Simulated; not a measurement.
Spectroscopic constants of NaCl, closed-shell singlet (the spin of the measured ground state).

D_e counts from the fitted minimum to each atom's lowest state at the same level, without counterpoise. The singlet is restricted.

Correlated levels freeze the inner cores; with def2 sets outer-core shells near the valence are correlated too.

The values were computed with an electronic-structure code.

```
level                 bond energy D_e (kcal/mol)
--------------------  --------------------------
SVWN5/def2-TZVPP                               …
B97M-V/def2-TZVPP                          96.67
PBE0/def2-TZVPP                            92.97
BHLYP/def2-TZVPP                           90.42
CAM-B3LYP/def2-TZVPP                       93.41
B2PLYP/def2-TZVPP                          93.14
CCSD/def2-TZVPP                            90.59
CCSD/def2-QZVPP                            94.89
CCSD(T)/def2-QZVPP                         96.94
```

Task: Complete the blanks.

Result: 
- SVWN5/def2-TZVPP, bond energy D_e (kcal/mol): 103.31
